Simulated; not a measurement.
**Zinc-blende MgS (metastable phase)**

Calculation: RPBE (PAW).

Run with plane-wave cutoff 520 eV, scalar-relativistic PAW data made under PBE.

Cell (relaxed at this level):

MgS is taken in the cubic space group F-43m (No. 216), the zinc blende structure, Pearson symbol cF8. Cell: a = 5.7553 Å, b = 5.7553 Å, c = 5.7553 Å, α = 90.00°, β = 90.00°, γ = 90.00°. Mg on 4a has 4 S at 2.492 Å (tetrahedral). S on 4d has 4 Mg at 2.492 Å (tetrahedral). (Neighbours: up to the widest gap in distance over summed covalent radii, below 1.35, at either atom; cation-cation and far metal-metal contacts left out.)
(The calculation used a cell of 2 atoms; values per cell refer to that cell.)

equilibrium volume per atom: 23.83 Å³/atom
equilibrium lattice constant a: 5.755 Å

Note: the volume lies 7 % above that of the published cell.

It cost around 40 core-seconds (rough) of CPU time.
